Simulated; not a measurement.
Someone proposes this structure and relaxes it. Isobutane (intended: bonds 3 C–C, 10 C–H), flat 2D drawing taken as the geometry.

```xyz
14

C     -1.5260     0.4531     0.0000
C      0.0000     0.4531     0.0000
C      1.5261     0.4531     0.0000
C      0.0000    -1.0729     0.0000
H     -2.6138     0.4531     0.0000
H     -1.5260     1.5413     0.0000
H     -1.6586    -0.6266     0.0000
H      0.0000     1.5494     0.0000
H      2.6139     0.4531     0.0000
H      1.5261     1.5413     0.0000
H      1.6587    -0.6266     0.0000
H      0.0000    -2.1607     0.0000
H      1.0797    -1.2055     0.0000
H     -1.0801    -1.2055     0.0000
```
Charge 0, spin multiplicity 3 (a triplet; the ground state of isobutane is a closed-shell singlet).

Method: PBE0-D3(BJ)/def2-TZVP, unrestricted.

The run did not converge; its last values are not results. Cause: geometry relaxation did not converge after 150 steps: max|allowed force component| = 2.92e-2 eV/Å (threshold 4.0e-3). The molecule did not stay intact: early in the relaxation the flat triplet broke into ethylene and two methyl radicals, and these loose fragments were still shifting and turning when the steps ran out.

It made 150 energy evaluations.
